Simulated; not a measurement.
The input (input.yaml):

```yaml
crystal:
  periodic: [false, false, false]
  atoms:
    - { symbol: Si, position_ang: [-0.5618, -0.2202, 0.1221] }
    - { symbol: H, position_ang: [0.6049, 0.782, 1.195] }
    - { symbol: "N", position_ang: [0.6983, 0.3043, -0.8134] }
    - { symbol: H, position_ang: [1.0774, 0.8908, 0.3393] }
    - { symbol: H, position_ang: [-1.9201, 0.2676, 0.3173] }
    - { symbol: Cl, position_ang: [-0.7173, -2.1704, 0.6504] }
    - { symbol: H, position_ang: [0.8187, 0.1458, -1.8108] }
magnetization:
  spin_polarized: true
basis:
  gaussian: { orbitals: "6-31G*" }
hamiltonian:
  xc: b3lyp
md:
  timestep: 0.5
  n_steps: 150
  ensemble: nve
  temperature: 300.0
  initial_velocities: maxwell_boltzmann
  seed: 146851
```

Launched with:

```bash
$ dft run input.yaml --threads 1 --pin off --max-ram 2048MiB --backend cpu --events-out ev --progress --plain --runs-dir out
```

Hardware: 1 thread of AMD EPYC 9R45 96-Core Processor (Zen 5), with other jobs on the host.

Problem. Roughly how long does this run take, and how much memory?

Solution. 3.1 min, with a peak of 0.17 GiB, for 151 ionic steps.
